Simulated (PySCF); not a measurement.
Species: C4H4F2.
Bonds: C1–C2 (triple), C2–C3, C3–C4, C3–F5, C3–F6. Hydrogens: H7 on C1; H8, H9, H10 on C4.

The same species was optimised twice, with GFN2-xTB and with PBE0-D3(BJ)/def2-SVP (PySCF), and the same property calculations (PySCF, gas phase) were run on both structures.

| coordinate | GFN2-xTB | PBE0-D3(BJ)/def2-SVP | change |
| --- | --- | --- | --- |
| C2–C3 (Å) | 1.459 | 1.473 | +0.014 |
| C3–C4 (Å) | 1.521 | 1.508 | -0.013 |
| C1≡C2 (Å) | 1.196 | 1.208 | +0.012 |
| C3–F6 (Å) | 1.369 | 1.359 | -0.010 |
| C3–F5 (Å) | 1.369 | 1.359 | -0.010 |
| F5–C3–F6 (°) | 104.6 | 106.6 | +2.0 |
| C2–C3–C4 (°) | 112.6 | 113.6 | +1.0 |
| C2–C3–F6 (°) | 109.8 | 108.8 | -1.0 |
| C2–C3–F5 (°) | 109.8 | 109.0 | -0.8 |
| C1–C2–C3 (°) | 179.0 | 178.2 | -0.8 |
| C4–C3–F5 (°) | 109.9 | 109.3 | -0.6 |
| C4–C3–F6 (°) | 109.8 | 109.3 | -0.5 |

Rotational constants: A = 5188, B = 2844, C = 2766 MHz (GFN2-xTB) against A = 5244, B = 2814, C = 2768 MHz (PBE0-D3(BJ)/def2-SVP). Point groups within 0.08 Å: Cs and Cs.

On the GFN2-xTB structure: lowest singlet, TDDFT (eV) 6.52 [PBE0/def2-SVPD]; isotropic polarisability (au) 47.9 [PBE0/def2-SVPD]; HOMO (eV) -8.82 [PBE0/def2-SVPD]; LUMO (eV) -0.06 [PBE0/def2-SVPD]; dipole (D) 2.51 [PBE0/def2-SVPD]; HOMO (eV) -8.79 [PBE0/pcSseg-1]; LUMO (eV) 0.11 [PBE0/pcSseg-1]; dipole (D) 2.49 [PBE0/pcSseg-1]; GIAO shielding of C1 (ppm) 103.7 [PBE0/pcSseg-1]; GIAO shielding of C2 (ppm) 104.7 [PBE0/pcSseg-1]; GIAO shielding of C3 (ppm) 68.7 [PBE0/pcSseg-1]; GIAO shielding of C4 (ppm) 156.5 [PBE0/pcSseg-1]; GIAO shielding of F5/F6 (mean) (ppm) 272.3 [PBE0/pcSseg-1].

**Question.** What do these properties become on the PBE0-D3(BJ)/def2-SVP structure?

**Answer.** 
```csv
property,level,on GFN2-xTB,on PBE0-D3(BJ)/def2-SVP,change
"lowest singlet, TDDFT (eV)",PBE0/def2-SVPD,6.52,6.48,-0.04
isotropic polarisability (au),PBE0/def2-SVPD,47.9,48.4,+0.5
HOMO (eV),PBE0/def2-SVPD,-8.82,-8.73,+0.09
LUMO (eV),PBE0/def2-SVPD,-0.06,0.02,+0.08
dipole (D),PBE0/def2-SVPD,2.51,2.40,-0.11
"energy, GFN2-xTB geometry as zero (kcal/mol)",PBE0/def2-SVPD,0.0,-0.8,-0.8
HOMO (eV),PBE0/pcSseg-1,-8.79,-8.69,+0.10
LUMO (eV),PBE0/pcSseg-1,0.11,0.19,+0.08
dipole (D),PBE0/pcSseg-1,2.49,2.38,-0.11
"energy, GFN2-xTB geometry as zero (kcal/mol)",PBE0/pcSseg-1,0.0,-0.3,-0.3
GIAO shielding of C1 (ppm),PBE0/pcSseg-1,103.7,103.7,0.0
GIAO shielding of C2 (ppm),PBE0/pcSseg-1,104.7,103.3,-1.4
GIAO shielding of C3 (ppm),PBE0/pcSseg-1,68.7,70.4,+1.7
GIAO shielding of C4 (ppm),PBE0/pcSseg-1,156.5,155.4,-1.1
GIAO shielding of F5/F6 (mean) (ppm),PBE0/pcSseg-1,272.3,277.5,+5.2
```

The heavy atoms differ by 0.020 Å rms after alignment. Among bonds between heavy atoms C2–C3 and C3–C4 change most and about equally (-0.013 to +0.014 Å). Changes are differences of the printed values. Neither structure is proved a minimum here.

Wall-clock times with 10 atoms in the input: PBE0/pcSseg-1 NMR shielding (2 runs), 14 to 43 s each; PBE0-D3(BJ)/def2-SVP geometry optimisation, 38 s; TDDFT PBE0/def2-SVPD (2 runs), 54 to 83 s each. They ran on one thread of Arm Neoverse N1 or Intel Xeon at 2.5 GHz. The times give a sense of scale, and aren't a controlled comparison. The hosts were shared, so the times are rough.
